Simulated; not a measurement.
# SiH₂Cl (doublet): inputs that go wrong at distance Cl1–H2 along a hydrogen transfer = 1.339 Å

1 input is run for SiH₂Cl (doublet) as typed; the log has to tell whether the result can be used and what must change.

Method: the settings change from run to run; program: unnamed code, Gaussian basis.

**1. The system**

The geometry derives from fragments relaxed apart (PBE0/def2-TZVP) and kept rigid, so it is no stationary point. A hydrogen atom is moved between rigid fragments.

4 atoms, charge 0, spin multiplicity 2.

Atoms are counted from 1 here; the program's logs count them from 0.

Bond lengths: Cl1–H2 1.339 Å, Si3–H4 1.532 Å.

**2. Input 1**

Input file in.yaml:

```yaml
crystal:
  periodic: [false, false, false]
  atoms:
    - {symbol: Cl, position_ang: [-1.419347, 0.022748, 0.000000]}
    - {symbol: H, position_ang: [-0.080347, 0.022748, 0.000000]}
    - {symbol: Si, position_ang: [1.718653, 0.022748, 0.000000]}
    - {symbol: H, position_ang: [2.115087, -1.456765, 0.000000]}
basis:
  gaussian: {orbitals: "6-31++G**"}
magnetization: {spin_polarized: true, initial_magnetization: 2}
correlation: {method: mp2, electrons: outside_noble_gas}
```

Started as:

```sh
> dft run in.yaml --threads 1 --pin off --events-out ev --progress --plain --max-ram 2393MiB
```

Standard output:

```text
Error: a molecule whose nuclei and cores have a total charge of 33 cannot have a net charge of 0 together with 2 unpaired electrons
```

It took 0.03 s on 1 thread of Arm Neoverse V1, shared host.

Diagnosis: The run was refused. The number of unpaired electrons doesn't fit the electron count. Fix: make charge and initial_magnetization agree.

**3. How the runs ended**

```
input                 level    ended                                                            cause    time
    1  MP2 on UHF/6-31++G**  refused  the number of unpaired electrons doesn't fit the electron count  0.03 s
```

1 refused.
